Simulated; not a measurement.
The input, for the program:

```yaml
crystal:
  periodic: [false, false, false]
  atoms:
    - {symbol: Co, position_ang: [0.000000, 0.000000, 0.000000]}
    - {symbol: F, position_ang: [0.000000, 0.000000, 1.775600]}
basis:
  gaussian: {orbitals: def2-SVP}
total_charge: 1
magnetization: {spin_polarized: true, initial_magnetization: 5}
correlation: {method: ccsd_t, electrons: valence}
```

```sh
$ dft run in.yaml --threads 1 --pin off --events-out ev --progress --plain --max-ram 2393MiB
```

The program prints:

```
462 factors; integrals over basis functions are off by at most 5.9e-4 eV
mean field evaluation 1: about -40273.4989 eV, gradient 2.9e1 eV
mean field evaluation 2: about -40273.6388 eV, gradient 2.9e1 eV
mean field evaluation 4: about -40277.0554 eV, gradient 8.6e0 eV
mean field evaluation 8: about -40277.6214 eV, gradient 6.4e-1 eV
mean field evaluation 16: about -40277.6277 eV, gradient 2.7e-6 eV
mean field evaluation 32: about -40278.4853 eV, gradient 2.4e-3 eV
mean field evaluation 64: about -40276.8715 eV, gradient 8.7e0 eV
mean field evaluation 96: about -40278.1542 eV, gradient 1.2e-6 eV
mean field evaluation 128: about -40273.0976 eV, gradient 2.6e1 eV
mean field evaluation 160: about -40277.6892 eV, gradient 1.2e1 eV
...
mean field evaluation 3008: about -40278.4174 eV, gradient 2.5e-1 eV
mean field evaluation 3040: about -40277.8297 eV, gradient 5.3e0 eV
mean field evaluation 3072: about -40278.4853 eV, gradient 2.8e-3 eV
mean field evaluation 3104: about -40277.8003 eV, gradient 3.2e-2 eV
mean field evaluation 3136: about -40277.3076 eV, gradient 1.1e0 eV
mean field evaluation 3168: about -40277.8607 eV, gradient 1.7e0 eV
mean field evaluation 3200: about -40277.1949 eV, gradient 2.7e0 eV
mean field evaluation 3232: about -40277.3326 eV, gradient 3.3e0 eV
mean field evaluation 3264: about -40277.1281 eV, gradient 7.1e-1 eV
mean field -40278.49101139 eV, -1480.2072429269 hartree, gradient 1.4e-6 eV, S^2 8.757631; 48 other end points of the search recorded, 0 dependent functions left out
determinant -40278.49101139 eV, -1480.2072429269 hartree, with singles and doubles -40289.71153841 eV, -1480.6195896893 hartree
determinant -40278.48532631 eV, -1480.2070340041 hartree, with singles and doubles -40289.77027256 eV, -1480.6217481296 hartree
determinant -40278.47493915 eV, -1480.2066522829 hartree, with singles and doubles -40289.62212987 eV, -1480.6163039861 hartree
determinant -40278.17067427 eV, -1480.1954707549 hartree, with singles and doubles -40289.75120096 eV, -1480.6210472612 hartree
determinant -40278.15422423 eV, -1480.1948662269 hartree, with singles and doubles -40288.89980005 eV, -1480.5897588549 hartree
determinant -40278.03295832 eV, -1480.1904097868 hartree, with singles and doubles -40289.42953894 eV, -1480.6092263998 hartree
determinant -40277.87328344 eV, -1480.1845418435 hartree, with singles and doubles -40289.84462035 eV, -1480.6244803603 hartree
determinant -40277.84363082 eV, -1480.1834521297 hartree, with singles and doubles -40288.62517237 eV, -1480.5796664738 hartree
determinant -40277.84354577 eV, -1480.1834490041 hartree, with singles and doubles -40288.62503374 eV, -1480.5796613791 hartree
determinant -40277.80049278 eV, -1480.1818668358 hartree, with singles and doubles -40288.70553157 eV, -1480.5826196197 hartree
determinant -40277.62767546 eV, -1480.1755159167 hartree, with singles and doubles -40289.96844282 eV, -1480.6290307521 hartree
determinant -40277.49109545 eV, -1480.1704966939 hartree, with singles and doubles -40288.54490806 eV, -1480.5767168148 hartree
determinant -40277.35495352 eV, -1480.1654935700 hartree, with singles and doubles -40288.05258442 eV, -1480.5586242545 hartree
determinant -40277.32774924 eV, -1480.1644938314 hartree, with singles and doubles -40289.96460142 eV, -1480.6288895832 hartree
determinant -40276.96983247 eV, -1480.1513406325 hartree, with singles and doubles -40289.19594851 eV, -1480.6006421099 hartree
determinant -40276.91034672 eV, -1480.1491545716 hartree, with singles and doubles -40287.79162859 eV, -1480.5490343048 hartree
determinant -40276.86998559 eV, -1480.1476713273 hartree, with singles and doubles -40287.73897480 eV, -1480.5470993136 hartree
determinant -40276.85171602 eV, -1480.1469999332 hartree, with singles and doubles -40289.39743275 eV, -1480.6080465193 hartree
determinant -40276.56972246 eV, -1480.1366368610 hartree, with singles and doubles -40287.74766176 eV, -1480.5474185537 hartree
determinant -40276.33283299 eV, -1480.1279313336 hartree, with singles and doubles -40288.48814987 eV, -1480.5746309896 hartree
determinant -40276.04546948 eV, -1480.1173709194 hartree, with singles and doubles -40287.25068694 eV, -1480.5291550658 hartree
determinant -40275.59614309 eV, -1480.1008584790 hartree, with singles and doubles -40286.75046116 eV, -1480.5107721075 hartree
determinant -40278.49101139 eV, -1480.2072429269 hartree, with singles and doubles -40289.95099673 eV, -1480.6283896201 hartree
determinant -40278.48532631 eV, -1480.2070340041 hartree, with singles and doubles -40289.97059283 eV, -1480.6291097636 hartree
determinant -40278.47493915 eV, -1480.2066522829 hartree, with singles and doubles -40289.87490085 eV, -1480.6255931481 hartree
determinant -40278.17067427 eV, -1480.1954707549 hartree, with singles and doubles -40289.98242636 eV, -1480.6295446377 hartree
determinant -40278.03295832 eV, -1480.1904097868 hartree, with singles and doubles -40289.51455473 eV, -1480.6123506726 hartree
determinant -40277.87328344 eV, -1480.1845418435 hartree, with singles and doubles -40290.01158973 eV, -1480.6306163717 hartree
determinant -40277.62767546 eV, -1480.1755159167 hartree, with singles and doubles -40290.00866640 eV, -1480.6305089416 hartree
determinant -40277.32774924 eV, -1480.1644938314 hartree, with singles and doubles -40289.99726332 eV, -1480.6300898860 hartree
6 core orbitals not correlated: weight in the atoms' cores, before any rotation towards them, 1.000 or more for the frozen orbitals, at most 0.000 for the correlated occupied ones
reference -40277.62767546 eV, -1480.1755159167 hartree; 14, 9 occupied and 25, 30 virtual orbitals, 462 factors
second order -11.76276879 eV of doubles, -0.00000000 eV of singles
cycle   1  -12.38098611 eV  change    4.8e-6 eV  update   4.0e-6
perturbative correction -0.66460409 eV, -0.0244237500 hartree
Total energy: -40290.67326566 eV, -1480.6549325139 hartree
```

Ran on 1 thread of Arm Neoverse V2, shared host: 47 s wall, 0.21 GiB peak host memory.
